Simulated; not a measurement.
## CaPb: from a trial structure to a relaxed crystal

Level of theory: DFT PBE, scalar-relativistic, plane waves, PAW. Cutoff 420 eV, Γ-centred k mesh, Gaussian smearing, no spin polarisation in the final step.

The start is a random cell of CaPb with space group Ccc2 (No. 37), drawn with lower limits on the distances.

```xyz
4
Lattice="3.1215 -3.3560 0.0000 3.1215 3.3560 0.0000 0.0000 0.0000 6.7783" Properties=species:S:1:pos:R:3 pbc="T T T"
Ca    1.5608    1.6780    6.1618
Ca    1.5608   -1.6780    2.7727
Pb    3.1215    0.0000    3.8356
Pb    3.1215    0.0000    0.4464
```

Cell and atoms relax at zero pressure; the relaxation can't lower the symmetry of the start. After a coarse first stage the cell is made exact in the group found at 0.06 Å.

The zero of energy is the elements' standard structures at the same level; no fitted shifts are applied.

Problem. Describe the relaxed structure.

Solution. It ends in Cccm (No. 66). Conventional cell: a = 3.648 Å, b = 10.133 Å, c = 7.153 Å. Around Ca lie 4 Pb at 3.23 Å, 2 Ca at 3.65 Å, 4 Ca at 4.01 Å and 4 Pb at 4.14 Å; Pb is coordinated by 4 Ca at 3.23 Å, 4 Pb at 3.58–3.65 Å and 4 Ca at 4.14 Å.

Space group Cccm (No. 66). a = 3.648 Å, b = 10.133 Å, c = 7.153 Å, α = 90.00°, β = 90.00°, γ = 90.00°
```csv
atom,site,symmetry,x,y,z
Ca,4e,..2/m,0.2500,0.2500,0.0000
Pb,4b,222,0.5000,0.0000,0.7500
```

Problem. What are its volume, energy, density and gap?

Solution. The volume per atom is 33.05 Å³ and the density is 6.21 g/cm³. The energy over the elements is -0.36 eV/atom. The gap on the 14×14×8 mesh is 0 eV (a metal).

The final run used a 14×14×8 mesh on its 4-atom cell and 0.10 eV smearing. The k mesh leaves about 4 meV/atom of noise in metals. Spin–orbit coupling is left out. A structure relaxed within its symmetry needn't be a true minimum.

Cost: 4 runs of about 10 core-minutes in all, on Intel Xeon Platinum 8375C (Ice Lake) (shared hosts).